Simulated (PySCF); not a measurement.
Molecule: `N#CC1CC1`, C4H5N.

Numbering as in the mapped SMILES `[N:1]#[C:2][CH:3]1[CH2:4][CH2:5]1`. Each H is labelled by its parent atom. Ha(C4), Ha(C5) are cis to C2 on the ring; Hb(C4), Hb(C5) are trans to C2 on the ring.

Geometry PBE0-D3(BJ)/def2-SVP throughout; GIAO in PySCF 2.14, gas phase, one conformer, non-relativistic; equivalent atoms averaged; basis pcSseg-2.

For orientation, PBE0 gives these shifts δ (against NH3, TMS at the same level): N1 290.2, C2 130.1, C4/C5 9.3, C3 -1.8, Ha(C4)/Ha(C5) 0.95, H(C3) 1.13, Hb(C4)/Hb(C5) 0.82 ppm.

A run gave: N1 279.3, C2 124.8, C4/C5 11.1, C3 0.8, Ha(C4)/Ha(C5) 1.06, H(C3) 1.18, Hb(C4)/Hb(C5) 0.88 ppm (shifts δ (against NH3, TMS at the same level)).

Task: Which functional was used in that run?
A. LC-wPBE
B. WP04
C. B97-2
D. BLYP

Result: B. C3 tells them apart best: WP04 gives 0.8, BLYP gives -1.4, LC-wPBE gives -1.4, B97-2 gives -1.5 ppm.

Time and hardware: 5 timed runs behind this (inputs of 10 atoms) took 35 to 59 s of wall time each (median 38 s), on one thread of Arm Neoverse N1 (where recorded). Some hosts were shared with other jobs, which can slow a run.
